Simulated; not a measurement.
Input file:

```yaml
crystal:
  periodic: [false, false, false]
  atoms:
    - {symbol: Ge, position_ang: [-0.656484, -0.004808, 0.000881]}
    - {symbol: P, position_ang: [1.655316, 0.012124, -0.002222]}
    - {symbol: H, position_ang: [-1.195968, 1.436850, 0.003923]}
    - {symbol: H, position_ang: [-1.178396, -0.733455, 1.252326]}
    - {symbol: H, position_ang: [-1.181787, -0.729442, -1.251475]}
basis:
  gaussian: {orbitals: def2-mTZVP}
correlation: {active_space: {window: {electrons: 2, orbitals: 2}, states: [{multiplicity: 1, irrep: Sigma, weights: [1]}]}}
accuracy: high
```

```sh
$ dft run in.yaml --threads 1 --pin off --events-out ev --progress --plain --max-ram 2393MiB
```

Question: One thing in this input was set wrong on purpose, beside settings that are merely unusual. What is the gravest fault, and what does the program do?

Answer: Irrep not in the group. How the run ends: stopped by an error.
```
1235 factors; integrals over basis functions are off by at most 4.5e-9 eV
mean field evaluation 1: about -65789.2256 eV, gradient 1.1e1 eV
mean field evaluation 2: about -65789.4283 eV, gradient 1.2e1 eV
mean field evaluation 4: about -65790.2278 eV, gradient 2.5e0 eV
mean field evaluation 8: about -65790.2480 eV, gradient 1.1e-1 eV
mean field evaluation 16: about -65790.2481 eV, gradient 8.7e-8 eV
mean field evaluation 32: about -65790.2481 eV, gradient 2.8e-4 eV
mean field evaluation 64: about -65789.4967 eV, gradient 1.1e1 eV
mean field evaluation 96: about -65790.2481 eV, gradient 7.0e-2 eV
mean field -65790.24811202 eV, -2417.7470238848 hartree, gradient 3.2e-8 eV, S^2 0.000000; 7 other end points of the search recorded, 0 dependent functions left out
reference -65790.24811202 eV, -2417.7470238848 hartree; 25, 25 occupied and 42, 42 virtual orbitals, 1235 factors
Error: the irrep Sigma is not accepted for these orbitals, which take A', A'', or 1 to 2
```

Run time: the calculation behind this (5 atoms in its input) lasted 30 s of wall time on one thread of Intel Xeon at 2.5 GHz. The host was shared, so the time is rough. The program was a development build.
